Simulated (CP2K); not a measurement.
# doublet [CF3]2+: UPBE0/TZV2P-MOLOPT-PBE0-GTH (core potential)

Wanted: the energy of doublet [CF3]2+. 

Program for the calculation: CP2K 2026.2.

### 1 The system as given

The species is [CF3]2+ (4 atoms), meant as a doublet with charge +2. SMILES of the parent species: `F[C+](F)F`. Geometry: relaxed at PBE0-D4/def2-TZVP. That shape belongs to the parent species and isn't relaxed for this state.

Bond lengths: F1–C2 1.230 Å, C2–F3 1.230 Å, C2–F4 1.230 Å. Angles: F1–C2–F3 120.0°, F1–C2–F4 120.0°, F3–C2–F4 120.0°.

### 2 The energy at UPBE0/TZV2P-MOLOPT-PBE0-GTH (core potential)

Contents of qs.inp:

```
&GLOBAL
  PROJECT_NAME qs
  RUN_TYPE ENERGY
  PRINT_LEVEL MEDIUM
&END GLOBAL

&FORCE_EVAL
  METHOD QUICKSTEP
  &DFT
    BASIS_SET_FILE_NAME BASIS_MOLOPT_UZH
    BASIS_SET_FILE_NAME BASIS_ADMM_UZH
    POTENTIAL_FILE_NAME POTENTIAL_UZH
    CHARGE 2
    MULTIPLICITY 2
    LSD T
    &QS
      METHOD GPW
      EPS_DEFAULT 1.0E-10
    &END QS
    &MGRID
      CUTOFF 400
      REL_CUTOFF 50
      NGRIDS 4
    &END MGRID
    &POISSON
      PERIODIC NONE
      POISSON_SOLVER MULTIPOLE
    &END POISSON
    &SCF
      SCF_GUESS ATOMIC
      EPS_SCF 1.0E-06
      MAX_SCF 60
      ADDED_MOS 3
      &DIAGONALIZATION
        ALGORITHM STANDARD
      &END DIAGONALIZATION
      &MIXING
        METHOD DIRECT_P_MIXING
        ALPHA 0.4
      &END MIXING
    &END SCF
    &XC
      &XC_FUNCTIONAL
        &PBE
          SCALE_X 0.75
          SCALE_C 1.0
        &END PBE
      &END XC_FUNCTIONAL
      &HF
        FRACTION 0.25
        &SCREENING
          EPS_SCHWARZ 1.0E-09
        &END SCREENING
        &MEMORY
          MAX_MEMORY 1050
        &END MEMORY
      &END HF
    &END XC
    &AUXILIARY_DENSITY_MATRIX_METHOD
      ADMM_TYPE ADMMS
      EXCH_CORRECTION_FUNC PBEX
    &END AUXILIARY_DENSITY_MATRIX_METHOD
    &PRINT
      &MOMENTS
        PERIODIC F
        REFERENCE COM
        MAX_MOMENT 1
      &END MOMENTS
      &MO ON
        ENERGIES T
        OCCUPATION_NUMBERS T
        NDIGITS 6
        &EACH
          QS_SCF 0
        &END EACH
        ADD_LAST NUMERIC
      &END MO
      &HIRSHFELD OFF
      &END HIRSHFELD
    &END PRINT
  &END DFT
  &SUBSYS
    &CELL
      ABC 8.3 9.1 8.6
      PERIODIC NONE
    &END CELL
    &COORD
      F      0.698600    -0.114600     1.005400
      C      0.000000     0.000000     0.000000
      F     -0.609500    -0.973400    -0.439400
      F     -0.089000     1.088000    -0.566000
    &END COORD
    &TOPOLOGY
      &CENTER_COORDINATES
      &END CENTER_COORDINATES
    &END TOPOLOGY
    &KIND F
      BASIS_SET ORB TZV2P-MOLOPT-PBE0-GTH-q7
      BASIS_SET AUX_FIT admm-tzp-q7
      POTENTIAL GTH-PBE0-q7
    &END KIND
    &KIND C
      BASIS_SET ORB TZV2P-MOLOPT-PBE0-GTH-q4
      BASIS_SET AUX_FIT admm-tzp-q4
      POTENTIAL GTH-PBE0-q4
    &END KIND
  &END SUBSYS
&END FORCE_EVAL
```

Run with:

```sh
OMP_NUM_THREADS=1 cp2k.psmp qs.inp > qs.out
```

Standard output:

```text
CP2K| version string:                                       CP2K version 2026.2
[...]
 GLOBAL| Method name                                                        CP2K
[...]
 GLOBAL| Run type                                                         ENERGY
[...]
 DFT| Spin unrestricted (spin-polarized) Kohn-Sham calculation               UKS
 DFT| Multiplicity                                                             2
[...]
 DFT| Charge                                                                   2
[...]
 FUNCTIONAL| PBE:
 QS| Method:                                                                 GPW
[...]
 QS| Density cutoff [a.u.]:                                                200.0
[...]
 QS| Relative density cutoff [a.u.]:                                        25.0
[...]
                             - Atoms:                                          4
[...]
                             - Spherical basis functions:                    116
[...]
 Number of electrons:                                                         12
[...]
     1 P_Mix/Diag. 0.40E+00   11.2     0.80352952       -73.8087042137 -7.38E+01
[...]
    58 DIIS/Diag.  0.52E-06   10.1     0.00000084       -76.9533556583  2.16E-12
  *** SCF run converged in    58 steps ***
[...]
  Overlap energy of the core charge distribution:               0.00000022957665
  Self energy of the core charge distribution:               -210.05349343066160
  Core Hamiltonian energy:                                     57.14336080818544
  Hartree energy:                                              90.66507985540308
  Exchange-correlation energy:                                -11.29966909890043
  Hartree-Fock Exchange energy:                                -3.40863402193088
  Total energy:                                               -76.95335565832775
[...]
  Ideal and single determinant S**2 :                    0.750000       0.756523
[...]
                     Mulliken Population Analysis
 #  Atom  Element  Kind  Atomic population (alpha,beta) Net charge  Spin moment
       1     F        1         3.506085     3.148602     0.345314     0.357483
       2     C        2         1.482783     1.553228     0.963989    -0.070444
       3     F        1         3.505548     3.149102     0.345350     0.356447
       4     F        1         3.505584     3.149069     0.345348     0.356515
 # Total charge and spin       12.000000    11.000000     2.000000     1.000000
[...]
  Dipole moment [Debye]
    X=  0.3177756E-02 Y= -0.1764684E-02 Z=  0.4648870E-02  Total=      0.0059012
 ENERGY| Total FORCE_EVAL ( QS ) energy [hartree]            -76.953355658327752
[...]
```

Wall time 9.1 min (1 thread of Intel Xeon Platinum 8259CL at 2.50GHz (Skylake/Cascade Lake), shared host); peak memory 0.95 GiB.

### 3 Outcome

Level: UPBE0/TZV2P-MOLOPT-PBE0-GTH (core potential).

| quantity | value |
| --- | --- |
| total energy | -76.95336 Eh |
| HOMO energy (highest over α and β) | -31.87 eV |
| LUMO energy (lowest over α and β) | -28.45 eV |
| ⟨S²⟩ | 0.757 |
